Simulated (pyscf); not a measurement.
`[NH]=[SiH2]` + `[ClH]` → `[NH]=[SiH2]` + `[ClH]` (four-centre exchange; singlet surface; H–N, Cl–H broken, H–N, Cl–H formed). Optimised with ωB97X-D3(BJ)/def2-SVP in PySCF. MP2 and CC: frozen core, UHF for open shells. ΔMP2 is the change of the MP2 total energy from the triple- to the quadruple-zeta basis. Energies in eV from the separated reactants.

```json
[
 {"level": "r²SCAN/def2-TZVP", "barrier": "0.21", "reaction energy": "0.00"},
 {"level": "B3LYP-D3(BJ)/def2-TZVP", "barrier": "0.22", "reaction energy": "0.00"},
 {"level": "PBE0-D3(BJ)/def2-TZVP", "barrier": "0.21", "reaction energy": "0.00"},
 {"level": "M06-2X/def2-TZVP", "barrier": "0.27", "reaction energy": "0.00"},
 {"level": "ωB97M-D3(BJ)/def2-TZVP", "barrier": "0.34", "reaction energy": "0.00"},
 {"level": "HF/def2-TZVP", "barrier": "0.42", "reaction energy": "0.00"},
 {"level": "CCSD(T)/def2-TZVPP + ΔMP2(QZVPP)", "barrier": "0.43", "reaction energy": "0.00"}
]
```

On the reactant side the descent ends in a bound adduct, 0.46 eV under the separated species and 0.78 eV under the saddle at ωB97X-D3(BJ)/def2-TZVP. On the product side the descent ends in a bound adduct, 0.46 eV under the separated species and 0.78 eV under the saddle at ωB97X-D3(BJ)/def2-TZVP. At ωB97X-D3(BJ) the barrier from the zero used here is 0.32 eV. HN=SiH₂ lies 0.79 eV over its isomer H₂N–SiH: [singlet] (electronic energy, ωB97M-D3(BJ)). One saddle was located; it need not be the lowest between these sides. The CCSD(T) − MP2 part came from the unnamed code, without density fitting, on the same reference.
